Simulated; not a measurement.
Relaxed structures of C3H5O (charge +1), closed shell (PBE0-D4/def2-TZVP; forces vanish, vibrations not checked; lower isomers may exist, and structures with a doubtful reference or unclear bonds are left out; Å). Program: an electronic-structure code. Basis: def2-TZVPP. Cores are frozen in the correlated methods.

(1) Rank them by CCSD(T) energy, lowest first, and give each one's height above the lowest. Links in brackets join atoms within 1.22 times the sum of their covalent radii (1.1 for two metals). (To be estimated.)
A.
C₃H₅O ([CH3][CH2][C][O]), total charge +1
```
9
angstrom
C -0.3794 0.4712 -1.2471
C -0.0061 -0.5130 -0.1166
C 0.3930 0.1746 1.0632
O 0.6998 0.7415 1.9703
H 0.4716 1.0903 -1.5263
H -0.6695 -0.1377 -2.1027
H -1.2205 1.0998 -0.9593
H 0.8388 -1.1664 -0.3807
H -0.8460 -1.1571 0.1838
```
B.
C₃H₅O ([CH3][CH][C][OH]), total charge +1
```
9
angstrom
C -0.4449 0.2897 -1.2129
C 0.4602 -0.2867 -0.1580
C 0.3828 -0.0980 1.0997
O 0.4061 0.1880 2.2911
H 0.1742 0.8532 -1.9136
H -0.9189 -0.5334 -1.7500
H -1.2052 0.9414 -0.7896
H 1.2720 -0.9629 -0.4477
H -0.1264 -0.3913 2.8810
```
C.
C₃H₅O ([CH][C][OH][CH3]), total charge +1
```
9
angstrom
C -0.4395 0.3028 -1.2401
C 0.0546 -0.2612 2.1780
C 0.3606 -0.1517 1.0346
O 0.6832 0.0221 -0.2562
H 0.0686 0.4930 -2.1817
H -1.0797 -0.5756 -1.2490
H -0.9230 1.1878 -0.8379
H 1.3487 -0.6182 -0.5779
H -0.2079 -0.3666 3.2092
```

The T1 diagnostic stays at or below 0.017.

Results:

(1) Computed: A (0.0 kJ/mol), B (166.6 kJ/mol), C (345.4 kJ/mol). Heights count from the lowest.

For scale, one of the runs: CCSD(T)/def2-TZVPP, 194 basis functions, launched by `dft run in.yaml --threads 2 --pin off --events-out ev --progress --plain --max-ram 4352MiB`. The run took 61 s on 2 CPU threads of an Arm Neoverse V2 (shared host), with 2.3 GiB of host memory at its peak.
